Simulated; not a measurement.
bcc Li, treated with HSE06 (plane waves, PAW).

Numerical settings: plane-wave cutoff 500 eV, 6×6×1 k mesh (along the axes of the cell as run), Fermi–Dirac smearing 0.1 eV, scalar-relativistic PAW data made under PBE.

The cell is the one relaxed with r²SCAN.

Q: Predict the surface energy of the (111) face and work function of the (111) face.

A: 
- surface energy of the (111) face = 0.54 J/m²
- work function of the (111) face = 2.87 eV

Note: exact exchange on metals is sensitive to the k mesh and can open a false gap.

The slab of 12 atoms is relaxed and unreconstructed.

The computed numbers hold no vibrational or temperature effects.
